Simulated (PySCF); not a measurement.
**[BH2F2]− (SMILES F[BH2-]F) at 6 levels**

Aim: a comparison of 6 runs (M06-2X/STO-3G, PBE/STO-3G, UMP2/STO-3G, CCSDT(Q)/STO-3G, QCISD(T)/STO-3G, CISD/STO-3G) of [BH2F2]−. Input form: a Python script.

The results are computed with PySCF 2.14.0.

7 further runs of the same task are left out: 7 set aside as unsound or not needed.

### 1 The structure to begin with

The species is [BH2F2]− (5 atoms), meant as a singlet with charge -1. As SMILES, `F[BH2-]F`. The B2–H4 distance was set to 2.206 Å, away from the relaxed value. At this shape a bond of the SMILES string is far longer than usual.

Bond lengths: F1–B2 1.425 Å, B2–F3 1.425 Å, B2–H5 1.225 Å. Angles: F1–B2–F3 107.4°, F1–B2–H5 109.1°, F3–B2–H5 109.1°.

### 2 The energy at M06-2X/STO-3G (run 1)

The input, input.py:

```python
from pyscf import gto, dft

molecule = gto.Mole()
molecule.atom = '''
F     -1.012578     1.084011     1.233511
B      0.197922     0.473781     0.794241
F      0.571972    -0.487819     1.777001
H     -0.171950    -0.560090    -1.118950
H      1.072202     1.328161     0.715521
'''
molecule.spin = 0
molecule.charge = -1
molecule.verbose = 3
molecule.basis = 'sto-3g'
molecule.max_memory = 1860
molecule.build()

mf = dft.RKS(molecule, xc='m06-2x')
mf.conv_tol = 1e-10
mf.grids.level = 5
mf.kernel()
if not mf.converged:
    mf = mf.newton().run(mf.mo_coeff, mf.mo_occ)

energy = mf.e_tot
print('E(%s) = %.9f' % ('M06-2X', energy))
```

Started as:

```
OMP_NUM_THREADS=1 python input.py
```

Standard output:

```text
converged SCF energy = -222.363424571197
E(M06-2X) = -222.363424571
```

Wall time 4.8 s (1 thread of Intel Xeon Platinum 8259CL at 2.50GHz (Skylake/Cascade Lake), shared host); peak memory 0.2 GiB.

### 3 A single-point energy at PBE/STO-3G (run 2)

The input, geometry.xyz:

```xyz
5
BF2H2
F     -1.012578     1.084011     1.233511
B      0.197922     0.473781     0.794241
F      0.571972    -0.487819     1.777001
H     -0.171950    -0.560090    -1.118950
H      1.072202     1.328161     0.715521
```

The input, run.py:

```python
from pyscf import gto, dft

mol = gto.M(
    atom='geometry.xyz',
    max_memory=1860,
    basis='sto-3g',
    spin=0,
    verbose=3,
    charge=-1,
)

ks = dft.RKS(mol, xc='pbe')
ks.grids.level = 5
ks.conv_tol = 1e-10
ks.kernel()
if not ks.converged:
    ks = ks.newton().run(ks.mo_coeff, ks.mo_occ)

energy = ks.e_tot
print('Final energy', energy)
```

Started as:

```
OMP_NUM_THREADS=1 python run.py
```

Standard output:

```text
converged SCF energy = -222.133166052432
Final energy -222.13316605243156
```

Wall time 3.9 s (1 thread of Intel Xeon Platinum 8259CL at 2.50GHz (Skylake/Cascade Lake), shared host); peak memory 0.19 GiB.

Runs 3 to 5 aren't shown in full; the table further down has their settings and results.

### 4 The energy at CISD/STO-3G (run 6)

The input, run.py:

```python
from pyscf import gto, ci

mol = gto.Mole()
mol.atom = '''
F   -1.012578   1.084011   1.233511
B    0.197922   0.473781   0.794241
F    0.571972  -0.487819   1.777001
H   -0.171950  -0.560090  -1.118950
H    1.072202   1.328161   0.715521
'''
mol.spin = 0
mol.charge = -1
mol.basis = 'sto-3g'
mol.verbose = 4
mol.max_memory = 1860
mol.build()

mf = mol.RHF()
mf.conv_tol = 1e-10
mf.kernel()
if not mf.converged:
    mf = mf.newton().run(mf.mo_coeff, mf.mo_occ)

cisd = ci.CISD(mf, frozen=3)
cisd.kernel()
e_tot = cisd.e_tot
print('Final energy', e_tot)
```

Started as:

```
OMP_NUM_THREADS=1 python run.py
```

Standard output:

```text
PySCF version 2.14.0

[... 57 lines left out ...]
converged SCF energy = -221.389561281043
[... 1 line left out ...]
******** <class 'pyscf.ci.cisd.RCISD'> ********
CISD nocc = 10, nmo = 14
frozen orbitals 3
max_cycle = 50
direct = 0
conv_tol = 1e-09
max_cycle = 50
max_space = 12
lindep = 0
nroots = 1
Init t2, MP2 energy = -0.0909824019357601
RCISD converged
E(RCISD) = -221.5031142392055  E_corr = -0.113552958162932
Final energy -221.50311423920553
```

Run time: 0.92 s. Hardware: 1 thread of Intel Xeon Platinum 8259CL at 2.50GHz (Skylake/Cascade Lake), shared host; peak memory 0.12 GiB.

### 5 All runs side by side

| run | level | integration grid | frozen core orbitals | energy (Eh) | HOMO energy (eV) | LUMO energy (eV) | HOMO–LUMO gap (eV) | wall time |
| --- | --- | --- | --- | --- | --- | --- | --- | --- |
| 1 | M06-2X/STO-3G | 5 | – | -222.363425 | 3.80 | 12.67 | 8.87 | 4.8 s |
| 2 | PBE/STO-3G | 5 | – | -222.133166 | 6.51 | 11.10 | 4.59 | 3.9 s |
| 3 | UMP2/STO-3G | – | 3 | -221.466916 | 2.83 | 15.62 | 12.80 | 0.94 s |
| 4 | CCSDT(Q)/STO-3G | – | 3 | -221.514080 | 1.94 | 15.34 | 13.40 | 5.4 s |
| 5 | QCISD(T)/STO-3G | – | 3 | -221.514226 | 1.94 | 15.34 | 13.40 | 0.92 s |
| 6 | CISD/STO-3G | – | 3 | -221.503114 | 1.94 | 15.34 | 13.40 | 0.92 s |

### 6 What came out

| quantity | value |
| --- | --- |
| run 6: total energy | -221.50311 Eh |
| run 6: HOMO energy (Hartree–Fock orbitals) | 1.94 eV |
| run 6: LUMO energy (Hartree–Fock orbitals) | 15.34 eV |
| run 6: HOMO–LUMO gap (to an unbound level, set by the basis) | 13.40 eV |
| run 6: correlation energy (3 core orbitals frozen) | -113.6 mEh |

In words: Totals of different functionals can't be ranked against each other. In runs 1, 2, 3, 4, 5, 6 the HOMO lies above zero, so the outermost electron may be held by the basis alone. In runs 1, 2, 3, 4, 5, 6 the basis is minimal, so the values are rough. Spin contamination of the reference: run 3 ⟨S²⟩ = 0.46. All runs together took 17 s, the longest 5.4 s.
